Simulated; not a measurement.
The gradient vanishes at this geometry of hydrogen peroxide.

```xyz
4

O     -0.6179    -0.0216     0.3230
O      0.6179     0.0218    -0.3230
H     -1.2104    -0.0479    -0.4103
H      1.2104     0.0478     0.4102
```
Charge 0, spin multiplicity 1.

Q: Minimum or saddle, according to Hartree-Fock/def2-TZVP, restricted?

A: First-order saddle, 313i cm⁻¹. Vibrational wavenumbers (cm⁻¹): 313i, 1158, 1375, 1698, 4135, 4144. The lowest imaginary mode moves mainly H4, H3. Stepping along it and relaxing lowers the energy by 4.58 kJ/mol: the bonds are kept (that point against this one: another conformation, H–O–O–H torsions 113° against 180°), and the point group is then C2 (minimum).
